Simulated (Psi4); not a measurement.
# C2H3O+ (SMILES CC#[O+]): a chain of runs

We compute a structure relaxation (singlet C2H3O+, TPSS/6-31G**), then a single-point energy (doublet [C2H3O]2+, UTPSS/6-31G**), then a geometry optimisation (doublet [C2H3O]2+, UTPSS/6-31G**), then the energy (singlet C2H3O+, TPSS/6-31G**) of C2H3O. 

The results are computed with Psi4 1.11.

### 1 The molecule

The species is C2H3O+ (6 atoms), meant as a singlet with charge +1. As SMILES, `CC#[O+]`. The coordinates come from a PBE0-D4/def2-TZVP relaxation. The run starts from this shape.

Bond lengths: C1–C2 1.418 Å, C2–O3 1.111 Å, C1–H4 1.098 Å, C1–H5 1.098 Å, C1–H6 1.098 Å. Angles: C1–C2–O3 180.0°, C2–C1–H4 108.3°, C2–C1–H5 108.3°, C2–C1–H6 108.3°, H4–C1–H5 110.6°, H4–C1–H6 110.6°, H5–C1–H6 110.6°.

### 2 A geometry optimisation at TPSS/6-31G(d,p) (density fitting, Cartesian functions) (run 1)

The input, calc.inp:

```
memory 1600 mb

molecule molecule1 {
  1 1
  C     -0.321600     0.308400    -0.192600
  C      0.617700    -0.592600     0.370000
  O      1.353900    -1.298000     0.810700
  H     -0.073700     0.447100    -1.253200
  H     -1.324100    -0.126000    -0.083500
  H     -0.252100     1.261200     0.348500
  symmetry c1
}

set reference rks

result, w = optimize('tpss/6-31G**', return_wfn=True)
```

Run with:

```bash
$ psi4 -n 1 calc.inp calc.out
```

calc.out:

```text
[...]
  Running in c1 symmetry.
[...]
  Nuclear repulsion =   64.708135160100070
[...]
  Multiplicity = 1
[...]
  Nalpha       = 11
  Nbeta        = 11
[...]
    Number of basis functions: 60
[...]
   @DF-RKS iter   1:  -152.82568313769582    7.57466e-02   9.05439e-03 ADIIS/DIIS
[...]
   @DF-RKS iter   6:  -152.95379127837026   -2.64322e-11   8.30903e-09 DIIS
[...]
    Orbital Energies [Eh]
    ---------------------
    Doubly Occupied:
       1A    -19.310961     2A    -10.453480     3A    -10.318193
       4A     -1.378825     5A     -1.023172     6A     -0.787857
       7A     -0.728894     8A     -0.728893     9A     -0.725967
      10A     -0.650788    11A     -0.650787
[...]
  @DF-RKS Final Energy:  -152.95379127837026
   => Energetics <=
    Nuclear Repulsion Energy =             63.7994286025670476
    One-Electron Energy =                -326.1536483803831743
    Two-Electron Energy =                 129.5737532753958305
    DFT Exchange-Correlation Energy =     -20.1733247759499505
    Empirical Dispersion Energy =           0.0000000000000000
    VV10 Nonlocal Energy =                  0.0000000000000000
    Total Energy =                       -152.9537912783702609
[...]
 Multipole Moments:
 ------------------------------------------------------------------------------------
     Multipole            Electronic (a.u.)      Nuclear  (a.u.)        Total (a.u.)
 ------------------------------------------------------------------------------------
 L = 1.  Multiply by 2.5417464519 to convert [e a0] to [Debye]
 Dipole X            :          2.2539263           -3.1239541           -0.8700278
 Dipole Y            :         -2.1614773            2.9957352            0.8342579
 Dipole Z            :          1.3498491           -1.8708736           -0.5210245
 Magnitude           :                                                    1.3131646
[...]
  -Total Gradient:
     Atom            X                  Y                   Z
    ------   -----------------  -----------------  -----------------
       1        0.000103297513    -0.000098015897     0.000061963387
       2       -0.000083284745     0.000070442000    -0.000047708725
       3        0.000010651889    -0.000004240029     0.000004550934
       4       -0.000009890313     0.000010961462    -0.000009558416
       5       -0.000013222795     0.000009602295    -0.000006747540
       6       -0.000008657835     0.000011706458    -0.000004518490
[...]
    Final optimized geometry and variables:
    Molecular point group: c1
    Full point group: C1
    Geometry (in Angstrom), charge = 1, multiplicity = 1:
    C           -0.881617184933     0.845403809582    -0.527972891977
    C            0.068795297036    -0.066033275364     0.041219406807
    O            0.820041917819    -0.786316696007     0.491084720564
    H           -0.634458511061     0.985952948618    -1.592734848907
    H           -1.888620054663     0.411008367442    -0.419359686651
    H           -0.813450789769     1.802623832984     0.013914008213
    Psi4 run time: 0:00:25.02
[...]
```

On the terminal:

```text
Optimizer: Optimization complete!
```

Run time: 26 s. Hardware: 1 thread of AMD EPYC 9R45 (Zen 5), shared host; peak memory 0.76 GiB.

Steps, from the record of the run:

```
step  energy from the first frame kept (eV)  largest force (eV/Å)
   0                                 0.0000                3.1722
   1                                -0.0408                0.4402
   2                                -0.0418                0.0275
   3                                -0.0418                0.0080
```

After the run. Bond lengths: C1–C2 1.435 Å, C2–O3 1.134 Å, C1–H4 1.102 Å, C1–H5 1.102 Å, C1–H6 1.102 Å. Angles: C1–C2–O3 180.0°, C2–C1–H4 108.4°, C2–C1–H5 108.4°, C2–C1–H6 108.4°, H4–C1–H5 110.5°, H4–C1–H6 110.5°, H5–C1–H6 110.5°.

### 3 Doublet [C2H3O]2+: the energy at UTPSS/6-31G(d,p) (density fitting, Cartesian functions) (run 2)

The input, c2h3o.xyz:

```xyz
6
C2H3O
C     -0.334272     0.320579    -0.200207
C      0.616140    -0.590858     0.368985
O      1.367387    -1.311141     0.818850
H     -0.087113     0.461128    -1.264969
H     -1.341275    -0.113816    -0.091594
H     -0.266106     1.277799     0.341680
```

The input, run.py:

```python
import psi4

psi4.set_memory('1600 MB')
psi4.set_num_threads(1)
psi4.set_output_file('run.log', False)

with open('c2h3o.xyz') as f:
    atoms = ''.join(f.readlines()[2:])
m = psi4.geometry('2 2\n' + atoms + '')

options = {'reference': 'uks'}
psi4.set_options(options)

e = psi4.energy('tpss/6-31G**')
print(f'tpss/6-31G** energy: {e:.10f} Eh')
```

Run with:

```bash
$ python run.py
```

run.log:

```text
[...]
  Running in c1 symmetry.
[...]
  Nuclear repulsion =   63.799439718498896
[...]
  Multiplicity = 2
[...]
  Nalpha       = 11
  Nbeta        = 10
[...]
    Number of basis functions: 60
[...]
   @DF-UKS iter   1:  -152.04781764446980    7.98873e-01   7.13800e-03 DIIS/ADIIS
[...]
   @DF-UKS iter  18:  -152.15608219501647   -1.43336e-08   5.89456e-07 DIIS
[...]
   @S^2 Observed:                7.611664690E-01
[...]
    Orbital Energies [Eh]
    ---------------------
    Alpha Occupied:
       1A    -19.658557     2A    -10.774165     3A    -10.674042
       4A     -1.711663     5A     -1.361262     6A     -1.107898
       7A     -1.067418     8A     -1.045101     9A     -1.038638
      10A     -1.007281    11A     -0.969118
    Alpha Virtual:
      12A     -0.663621    13A     -0.648097    14A     -0.479942
      15A     -0.400894    16A     -0.374248    17A     -0.358480
      18A     -0.232165    19A     -0.054736    20A     -0.045528
      21A     -0.011165    22A      0.047378    23A      0.055657
      24A      0.166038    25A      0.205134    26A      0.251025
[...]
  @DF-UKS Final Energy:  -152.15608219501647
   => Energetics <=
    Nuclear Repulsion Energy =             63.7994397184988955
    One-Electron Energy =                -318.6606251639495895
    Two-Electron Energy =                 122.4845744499020412
    DFT Exchange-Correlation Energy =     -19.7794711994677890
    Empirical Dispersion Energy =           0.0000000000000000
    VV10 Nonlocal Energy =                  0.0000000000000000
    Total Energy =                       -152.1560821950164666
[...]
 Multipole Moments:
 ------------------------------------------------------------------------------------
     Multipole            Electronic (a.u.)      Nuclear  (a.u.)        Total (a.u.)
 ------------------------------------------------------------------------------------
 L = 1.  Multiply by 2.5417464519 to convert [e a0] to [Debye]
 Dipole X            :          1.5457921           -3.1239538           -1.5781617
 Dipole Y            :         -1.4383414            2.9957348            1.5573935
 Dipole Z            :          0.7840659           -1.8708729           -1.0868069
 Magnitude           :                                                    2.4692546
[...]
```

On the terminal:

```text
tpss/6-31G** energy: -152.1560821950 Eh
```

Wall time 20 s (1 thread of AMD EPYC 9R45 (Zen 5), shared host); peak memory 0.72 GiB.

### 4 Doublet [C2H3O]2+: a structure relaxation at UTPSS/6-31G(d,p) (density fitting, Cartesian functions) (run 3)

c2h3o.xyz is that of step 3.

The input, job.py:

```python
import psi4

psi4.set_memory(1600000000)
psi4.set_num_threads(1)
psi4.set_output_file('psi4.out', False)

with open('c2h3o.xyz') as f:
    atoms = ''.join(f.readlines()[2:])
molecule = psi4.geometry('2 2\n' + atoms + 'symmetry c1')

psi4.set_options({
    'basis': '6-31G**',
    'reference': 'uks',
})

E = psi4.optimize('tpss')
print(f'tpss energy: {E:.10f} Eh')
molecule.save_xyz_file('final.xyz', False)
```

Run with:

```bash
$ python job.py
```

psi4.out (excerpt; [...] marks lines left out):

```text
[...]
  Running in c1 symmetry.
[...]
  Nuclear repulsion =   63.799439718498896
[...]
  Multiplicity = 2
[...]
  Nalpha       = 11
  Nbeta        = 10
[...]
    Number of basis functions: 60
[...]
   @DF-UKS iter   1:  -152.04781764446980    7.98873e-01   7.13800e-03 DIIS/ADIIS
[...]
   @DF-UKS iter   9:  -152.19242155412138   -1.62004e-12   8.97669e-09 DIIS
[...]
   @S^2 Observed:                7.570820489E-01
[...]
  @DF-UKS Final Energy:  -152.19242155412138
   => Energetics <=
    Nuclear Repulsion Energy =             62.4102288488428272
    One-Electron Energy =                -316.5424685340297515
    Two-Electron Energy =                 121.6547768831418921
    DFT Exchange-Correlation Energy =     -19.7149587520763347
    Empirical Dispersion Energy =           0.0000000000000000
    VV10 Nonlocal Energy =                  0.0000000000000000
    Total Energy =                       -152.1924215541213812
[...]
 Multipole Moments:
 ------------------------------------------------------------------------------------
     Multipole            Electronic (a.u.)      Nuclear  (a.u.)        Total (a.u.)
 ------------------------------------------------------------------------------------
 L = 1.  Multiply by 2.5417464519 to convert [e a0] to [Debye]
 Dipole X            :          1.2345352           -3.2890919           -2.0545566
 Dipole Y            :         -1.1951025            3.2964976            2.1013951
 Dipole Z            :          0.7678242           -2.4296910           -1.6618668
 Magnitude           :                                                    3.3762206
[...]
  -Total Gradient:
     Atom            X                  Y                   Z
    ------   -----------------  -----------------  -----------------
       1       -0.000070070500     0.000045199244     0.000056320294
       2       -0.000129784429    -0.000091845480    -0.000053945599
       3        0.000117871027     0.000026746471     0.000044852641
       4        0.000030543260     0.000021097440    -0.000059305442
       5        0.000058119525     0.000044088760     0.000021909513
       6       -0.000006038849    -0.000045045736    -0.000013493320
[...]
    Final optimized geometry and variables:
    Molecular point group: c1
    Full point group: C1
    Geometry (in Angstrom), charge = 2, multiplicity = 2:
    C           -0.897557895495     0.848511422462    -0.499551689902
[...]
```

On the terminal:

```text
Optimizer: Optimization complete!
tpss energy: -152.1924215541 Eh
```

Wall time 99 s (1 thread of AMD EPYC 9R45 (Zen 5), shared host); peak memory 0.76 GiB.

Step by step:

```
step  energy from the first frame kept (eV)  largest force (eV/Å)
   0                                 0.0000                5.0133
   1                                -0.6964                2.1550
   2                                -0.9585                1.2881
   3                                -0.9824                0.3653
   4                                -0.9869                0.1631
   5                                -0.9880                0.1081
   6                                -0.9888                0.0307
   7                                -0.9888                0.0086
```

After the run. Bond lengths: C1–C2 1.457 Å, C2–O3 1.133 Å, C1–H4 1.237 Å, C1–H5 1.149 Å, C1–H6 1.149 Å. Angles: C1–C2–O3 178.1°, C2–C1–H4 126.3°, C2–C1–H5 111.8°, C2–C1–H6 111.8°, H4–C1–H5 86.1°, H4–C1–H6 86.3°, H5–C1–H6 130.7°.

### 5 A single-point energy at TPSS/6-31G(d,p) (density fitting, Cartesian functions) (run 4)

The input, calc.dat:

```
memory 1600 MB

molecule molecule1 {
  1 1
  C     -0.350213     0.323687    -0.171786
  C      0.630995    -0.605313     0.373855
  O      1.379304    -1.322846     0.831437
  H     -0.404289     0.728505    -1.339326
  H     -1.353630    -0.192939    -0.386261
  H     -0.112789     1.410429     0.114547
  units angstrom
}

set basis 6-31G**
set reference rks

energy('tpss')
print_variables()
```

Run with:

```bash
$ psi4 -i calc.dat -o calc.out -n 1
```

calc.out:

```text
[...]
  Running in c1 symmetry.
[...]
  Nuclear repulsion =   62.410242096690695
[...]
  Multiplicity = 1
[...]
  Nalpha       = 11
  Nbeta        = 11
[...]
    Number of basis functions: 60
[...]
   @DF-RKS iter   1:  -152.78787870437674   -2.15541e-02   8.70439e-03 ADIIS/DIIS
[...]
   @DF-RKS iter   9:  -152.90605715093298   -3.71134e-09   2.41508e-07 DIIS
[...]
    Orbital Energies [Eh]
    ---------------------
    Doubly Occupied:
       1A    -19.303943     2A    -10.450161     3A    -10.333683
       4A     -1.372360     5A     -0.999810     6A     -0.793289
       7A     -0.734118     8A     -0.725386     9A     -0.708677
      10A     -0.660766    11A     -0.572057
[...]
  @DF-RKS Final Energy:  -152.90605715093298
   => Energetics <=
    Nuclear Repulsion Energy =             62.4102420966906948
    One-Electron Energy =                -323.5526978113579162
    Two-Electron Energy =                 128.3128606348728340
    DFT Exchange-Correlation Energy =     -20.0764620711385930
    Empirical Dispersion Energy =           0.0000000000000000
    VV10 Nonlocal Energy =                  0.0000000000000000
    Total Energy =                       -152.9060571509329804
[...]
 Multipole Moments:
 ------------------------------------------------------------------------------------
     Multipole            Electronic (a.u.)      Nuclear  (a.u.)        Total (a.u.)
 ------------------------------------------------------------------------------------
 L = 1.  Multiply by 2.5417464519 to convert [e a0] to [Debye]
 Dipole X            :          2.3328587           -3.2890909           -0.9562322
 Dipole Y            :         -2.2973632            3.2964969            0.9991336
 Dipole Z            :          1.5865805           -2.4296912           -0.8431107
 Magnitude           :                                                    1.6197172
[...]
```

It took 6.3 s on 1 thread of AMD EPYC 9R45 (Zen 5), shared host; peak memory 0.72 GiB.

### 6 Outcome

```
                                                                 quantity          value
                             run 1, TPSS/6-31G**: total energy at the end  -152.95379 Eh
                                         run 1, TPSS/6-31G**: HOMO energy      -17.71 eV
                                         run 1, TPSS/6-31G**: LUMO energy       -9.46 eV
                                       run 1, TPSS/6-31G**: HOMO–LUMO gap        8.25 eV
                                   doublet [C2H3O]2+, run 2: total energy  -152.15608 Eh
             doublet [C2H3O]2+, run 2: HOMO energy (highest over α and β)      -26.05 eV
              doublet [C2H3O]2+, run 2: LUMO energy (lowest over α and β)      -25.66 eV
                                           doublet [C2H3O]2+, run 2: ⟨S²⟩          0.761
                        doublet [C2H3O]2+, run 3: total energy at the end  -152.19242 Eh
             doublet [C2H3O]2+, run 3: HOMO energy (highest over α and β)      -25.29 eV
              doublet [C2H3O]2+, run 3: LUMO energy (lowest over α and β)      -23.15 eV
                                           doublet [C2H3O]2+, run 3: ⟨S²⟩          0.757
                                        run 4, TPSS/6-31G**: total energy  -152.90606 Eh
                                         run 4, TPSS/6-31G**: HOMO energy      -15.57 eV
                                         run 4, TPSS/6-31G**: LUMO energy       -9.54 eV
                                       run 4, TPSS/6-31G**: HOMO–LUMO gap        6.03 eV
adiabatic ionisation energy (to the doublet dication, no zero-point term)      20.718 eV
```

**Reading.** The adiabatic ionisation energy (to the doublet dication, no zero-point term) is 20.72 eV (478 kcal/mol). The optimisation (run 1, TPSS/6-31G**) took 4 steps and changed the energy by -0.042 eV. The optimisation (doublet [C2H3O]2+, run 3) took 8 steps and changed the energy by -0.989 eV.
